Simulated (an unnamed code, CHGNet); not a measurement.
For BiOI (P4/nmm, No. 129), the machine-learned potential CHGNet 0.3.0 (trained on PBE and PBE+U data) gives:

* **equilibrium lattice constant a**: 4.046 Å
* **c axis length**: 9.750 Å

Question: What does PBEsol in the unnamed code (PAW) give for the same quantities?

Answer: 
- lattice constant a: 3.976 Å (falls by 1.7 %)
- lattice parameter c: 9.312 Å (falls by 4.5 %)

Changes are worked out from the printed values.

Unless a cell is named, each level is at its own relaxed cell (CHGNet 0.3.0 26.60, PBEsol 24.53 Å³/atom).

Levels without +SOC leave out spin–orbit coupling, which shifts energies and cells of such heavy elements.

The unnamed code's density-functional and Hartree–Fock values are scalar-relativistic unless marked +SOC, with PAW data made under PBE.

The unnamed code is a program for electronic structure.
